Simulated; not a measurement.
Input (CCSD(T)/aug-cc-pVDZ):

Input:
```yaml
crystal:
  periodic: [false, false, false]
  atoms:
    - {symbol: C, position_ang: [0.00050689, -0.00132078, 0.55496514]}
    - {symbol: F, position_ang: [-0.01645668, 1.26857246, -0.12029224]}
    - {symbol: F, position_ang: [1.10642385, -0.61968926, -0.12581178]}
    - {symbol: F, position_ang: [-1.09030510, -0.64800268, -0.12387274]}
basis:
  gaussian:
    orbitals: aug-cc-pVDZ
total_charge: -1
magnetization: {spin_polarized: false}
correlation: {method: ccsd_t, electrons: outside_noble_gas}
output: {forces: true}
```

End of the output:

```
WARN dft: RAYON_NUM_THREADS=4 ignored (pool sized by the plan → 4); use --threads N
Functional definition: HF
integrals: 0.10 GiB planned
867 factors; integrals over basis functions are off by at most 3.5e-4 eV
mean field: 0.25 GiB planned
mean field evaluation 1: about -9146.2243 eV, gradient 2.7e1 eV
mean field evaluation 2: about -9146.2546 eV, gradient 2.7e1 eV
mean field evaluation 4: about -9148.0573 eV, gradient 2.9e0 eV
mean field evaluation 8: about -9148.1085 eV, gradient 5.6e-2 eV
mean field evaluation 16: about -9147.7457 eV, gradient 1.2e1 eV
mean field -9148.10850122 eV, -336.1867866091 hartree, gradient 1.9e-6 eV, S^2 0.000000; 0 other end points of the search recorded, 0 dependent functions left out
4 core orbitals not correlated
reference -9148.10850122 eV, -336.1867866091 hartree; 13, 13 occupied and 75, 75 virtual orbitals, 867 factors
densities: 0.55 GiB planned
second order -20.79565887 eV of doubles, -0.00000000 eV of singles
coupled cluster: 0.38 GiB planned
cycle   1  -20.39714539 eV  change    4.0e-1 eV  update   1.2e-1
cycle   2  -20.92630344 eV  change   -5.3e-1 eV  update   3.6e-2
cycle   3  -21.05738228 eV  change   -1.3e-1 eV  update   2.0e-2
cycle   4  -21.04499698 eV  change    1.2e-2 eV  update   4.8e-3
cycle   5  -21.03914693 eV  change    5.9e-3 eV  update   2.7e-3
cycle   6  -21.04109206 eV  change   -1.9e-3 eV  update   8.6e-4
cycle   7  -21.04136787 eV  change   -2.8e-4 eV  update   3.4e-4
cycle   8  -21.04110417 eV  change    2.6e-4 eV  update   1.2e-4
cycle   9  -21.04111105 eV  change   -6.9e-6 eV  update   4.7e-5
cycle  10  -21.04115814 eV  change   -4.7e-5 eV  update   1.7e-5
cycle  11  -21.04113902 eV  change    1.9e-5 eV  update   6.4e-6
perturbative correction -0.63067224 eV, -0.0231767773 hartree
the calculation of the forces begins
Total energy: -9169.78031248 eV, -336.9832109833 hartree
Atom 0 at     0.000507    -0.001321     0.554965 Å, force     0.000610    -0.001589     0.667739 eV/Å
Atom 1 at    -0.016457     1.268572    -0.120292 Å, force    -0.005816     0.436086    -0.221538 eV/Å
Atom 2 at     1.106424    -0.619689    -0.125812 Å, force     0.379807    -0.212387    -0.223433 eV/Å
Atom 3 at    -1.090305    -0.648003    -0.123873 Å, force    -0.374601    -0.222110    -0.222768 eV/Å
Dipole moment:    -0.000246     0.000642    -0.269607 e Å
```
